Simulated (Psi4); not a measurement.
# SiPH3Cl (SMILES P[SiH]Cl): U-r2SCAN/cc-pVTZ-F12 (density fitting)

What is the energy change on altering one bond length of SiPH3Cl at U-r2SCAN/cc-pVTZ-F12 (density fitting)? 

The calculation is run with Psi4 1.11.

1 further run of the same task is left out (it didn't finish).

### 1 The molecule

SiPH3Cl has 6 atoms, charge 0, and is taken as a doublet. As SMILES, `P[SiH]Cl`. Geometry: relaxed at GFN2-xTB. This is one conformer, not always the lowest.

Bond lengths: P1–Si2 2.239 Å, Si2–Cl3 2.032 Å, P1–H4 1.386 Å, P1–H5 1.384 Å, Si2–H6 1.470 Å. Angles: P1–Si2–Cl3 109.3°, P1–Si2–H6 109.1°, Cl3–Si2–H6 106.1°, Si2–P1–H4 96.3°, Si2–P1–H5 95.0°, H4–P1–H5 92.9°.

### 2 The energy at U-r2SCAN/cc-pVTZ-F12 (density fitting)

calc.in

```
memory 1600 MB

molecule mol {
  0 2
  P
  Si 1 2.23887
  Cl 2 2.032326 1 109.29124
  H 1 1.386478 2 96.27796 3 75.50804
  H 1 1.384499 4 92.89053 2 -95.31264
  H 2 1.470126 3 106.11434 1 -117.51727
  no_reorient
  no_com
}

set basis cc-pVTZ-F12
set reference uks

energy("r2scan")
```

Launch:

```bash
$ psi4 -i calc.in -o calc.out -n 1
```

calc.out:

```text
[...]
  Running in c1 symmetry.
[...]
  Nuclear repulsion =  183.010089175804268
[...]
  Multiplicity = 2
[...]
  Nalpha       = 25
  Nbeta        = 24
[...]
    Number of basis functions: 240
[...]
   @DF-UKS iter   1: -1092.71112179691181   -1.21177e-01   2.58515e-03 DIIS/ADIIS
[...]
   @DF-UKS iter   9: -1092.83841057106747   -7.00534e-08   6.52241e-07 DIIS
[...]
   @S^2 Observed:                7.559679253E-01
[...]
    Orbital Energies [Eh]
    ---------------------
    Alpha Occupied:
       1A   -101.193188     2A    -76.756643     3A    -65.862228
       4A     -9.371180     5A     -7.112430     6A     -7.108057
       7A     -7.107168     8A     -6.475805     9A     -5.241381
      10A     -4.619440    11A     -4.618896    12A     -4.616517
      13A     -3.585704    14A     -3.583610    15A     -3.580661
      16A     -0.801122    17A     -0.631710    18A     -0.490527
      19A     -0.393417    20A     -0.365262    21A     -0.350402
      22A     -0.332585    23A     -0.299089    24A     -0.277937
      25A     -0.195597
    Alpha Virtual:
[...]
  @DF-UKS Final Energy: -1092.83841057106747
   => Energetics <=
    Nuclear Repulsion Energy =            183.0100891758042678
    One-Electron Energy =               -1875.3782076908405543
    Two-Electron Energy =                 673.0316996420682472
    DFT Exchange-Correlation Energy =     -73.5019916980995305
    Empirical Dispersion Energy =           0.0000000000000000
    VV10 Nonlocal Energy =                  0.0000000000000000
    Total Energy =                      -1092.8384105710674703
[...]
 Multipole Moments:
 ------------------------------------------------------------------------------------
     Multipole            Electronic (a.u.)      Nuclear  (a.u.)        Total (a.u.)
 ------------------------------------------------------------------------------------
 L = 1.  Multiply by 2.5417464519 to convert [e a0] to [Debye]
 Dipole X            :          0.1430457           -0.3203257           -0.1772800
 Dipole Y            :         -3.4615017            3.9393548            0.4778531
 Dipole Z            :          1.8169223           -2.0388966           -0.2219743
 Magnitude           :                                                    0.5559176
[...]
```

Run time: 40 s. Hardware: 1 thread of Intel Xeon 6975P-C (Granite Rapids), shared host; peak memory 1.4 GiB.

### 3 The distorted shape, same level

calc.py

```python
import psi4

psi4.set_memory(1600000000)
psi4.set_num_threads(1)
psi4.set_output_file('run.log', False)

geom = psi4.geometry("""
0 2
P      1.081933     1.782153    -1.138350
Si     1.860973     1.310493     0.906930
Cl     2.951113    -0.403057     0.831510
H     -1.414820    -0.622100    -1.156700
H      0.218333     2.776373    -0.711080
H      2.792713     2.368903     1.322740
no_reorient
no_com
""")

psi4.set_options({
    'basis': 'cc-pVTZ-F12',
    'reference': 'uks',
})

result = psi4.energy('r2scan')
print(f'total energy {result:.8f} hartree = {result * 27.211386:.5f} eV')
for k, v in sorted(psi4.core.scalar_variables().items()):
    print(f'{k:45s} {v:18.10f}')
```

Launch:

```bash
$ python calc.py
```

run.log:

```text
[...]
  Running in c1 symmetry.
[...]
  Nuclear repulsion =  177.874196891391051
[...]
  Multiplicity = 2
[...]
  Nalpha       = 25
  Nbeta        = 24
[...]
    Number of basis functions: 240
[...]
   @DF-UKS iter   1: -1092.25260139543866    1.06464e-01   3.05360e-03 ADIIS/DIIS
[...]
   @DF-UKS iter  14: -1092.71982556346484   -4.34157e-07   9.67770e-07 DIIS
[...]
   @S^2 Observed:                1.312096874E+00
[...]
    Orbital Energies [Eh]
    ---------------------
    Alpha Occupied:
       1A   -101.199897     2A    -76.765398     3A    -65.875923
       4A     -9.377838     5A     -7.119088     6A     -7.114805
       7A     -7.113702     8A     -6.481469     9A     -5.254240
      10A     -4.624865    11A     -4.623202    12A     -4.621000
      13A     -3.599063    14A     -3.596019    15A     -3.593203
      16A     -0.807278    17A     -0.590705    18A     -0.487538
      19A     -0.381945    20A     -0.359304    21A     -0.337866
      22A     -0.309579    23A     -0.289361    24A     -0.275825
      25A     -0.216402
    Alpha Virtual:
[...]
  @DF-UKS Final Energy: -1092.71982556346484
   => Energetics <=
    Nuclear Repulsion Energy =            177.8741968913910512
    One-Electron Energy =               -1864.8396211229587607
    Two-Electron Energy =                 667.6337805421125040
    DFT Exchange-Correlation Energy =     -73.3881818740095326
    Empirical Dispersion Energy =           0.0000000000000000
    VV10 Nonlocal Energy =                  0.0000000000000000
    Total Energy =                      -1092.7198255634648376
[...]
 Multipole Moments:
 ------------------------------------------------------------------------------------
     Multipole            Electronic (a.u.)      Nuclear  (a.u.)        Total (a.u.)
 ------------------------------------------------------------------------------------
 L = 1.  Multiply by 2.5417464519 to convert [e a0] to [Debye]
 Dipole X            :       -177.8241514          177.7245167           -0.0996347
 Dipole Y            :        -80.2903778           80.7865553            0.4961775
 Dipole Z            :        -17.0460595           17.4089130            0.3628534
 Magnitude           :                                                    0.6227213
[...]
```

On the terminal:

```text
total energy -1092.71982556 hartree = -29734.42096 eV
CURRENT ENERGY                                  -1092.7198255635
CURRENT REFERENCE ENERGY                        -1092.7198255635
DD SOLVATION ENERGY                                 0.0000000000
DFT FUNCTIONAL TOTAL ENERGY                     -1092.7198255635
DFT TOTAL ENERGY                                -1092.7198255635
DFT VV10 ENERGY                                     0.0000000000
DFT XC ENERGY                                     -73.3881818740
GRID ELECTRONS ALPHA                               24.9999899142
GRID ELECTRONS BETA                                23.9999941738
GRID ELECTRONS TOTAL                               48.9999840880
NUCLEAR REPULSION ENERGY                          177.8741968914
ONE-ELECTRON ENERGY                             -1864.8396211230
PCM POLARIZATION ENERGY                             0.0000000000
PE ENERGY                                           0.0000000000
SCF ITERATION ENERGY                            -1092.7198255635
SCF ITERATIONS                                     14.0000000000
SCF TOTAL ENERGY                                -1092.7198255635
TWO-ELECTRON ENERGY                               667.6337805421
XC GRID RADIAL POINTS                              75.0000000000
XC GRID SPHERICAL POINTS                          302.0000000000
XC GRID TOTAL POINTS                           132625.0000000000
```

Wall time 53 s (1 thread of Intel Xeon 6975P-C (Granite Rapids), shared host); peak memory 1.4 GiB.

### 4 Summary of results

Level: U-r2SCAN/cc-pVTZ-F12 (density fitting).

| quantity | value |
| --- | --- |
| first shape: total energy | -1092.83841 Eh |
| first shape: dipole moment | 1.41 D |
| first shape: HOMO energy (highest over α and β) | -5.32 eV |
| first shape: LUMO energy (lowest over α and β) | -3.21 eV |
| first shape: ⟨S²⟩ | 0.756 |
| distorted shape: total energy | -1092.71983 Eh |
| distorted shape: dipole moment | 1.58 D |
| distorted shape: HOMO energy (highest over α and β) | -5.89 eV |
| distorted shape: LUMO energy (lowest over α and β) | -4.12 eV |
| distorted shape: ⟨S²⟩ | 1.312 |
| energy change with the P1–H4 bond stretched from 1.386 to 3.466 Å | 3.227 eV |

What this shows: With the P1–H4 bond stretched from 1.386 to 3.466 Å the energy rises by 3.23 eV (311 kJ/mol). The first shape isn't relaxed at this level, so the change isn't measured from a minimum. ⟨S²⟩ (distorted shape) is 1.31 where a pure doublet has 0.75: the reference is spin-contaminated.
